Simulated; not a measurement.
System: CHO, charge 0, doublet.
wB97X-D3(BJ)/def2-SVP geometry:
```
C
O 1 1.1335
H 1 1.9664 2 116.48
```
Charge 0, spin multiplicity 2.

Hartree-Fock and CCSD correlation energies in hartree. Open shells are spin-unrestricted; no spin-orbit coupling. Correlated methods leave the cores frozen. No relativity.

| basis | X | E(HF) | E(corr, CCSD) |
|---|---|---|---|
| cc-pVTZ | 3 | -113.26814 | -0.36395 |
| cc-pVQZ | 4 | -113.27676 | -0.38670 |
| cc-pV5Z | 5 | -113.27858 | withheld |

Fit E(corr) = E∞ + A/X³ to X = 3 and 4, predict X = 5, and compare with the run.

A = (-0.36395 - (-0.38670))/(1/27 - 1/64) = 1.0625; E∞ = -0.38670 - A/64 = -0.40330; at X = 5, E∞ + A/125 = -0.39480. The run gave -0.39478, 0.02 mEh above the prediction. The same form on X = 4 and 5 gives E∞ = -0.40326, 0.04 mEh above the first estimate.
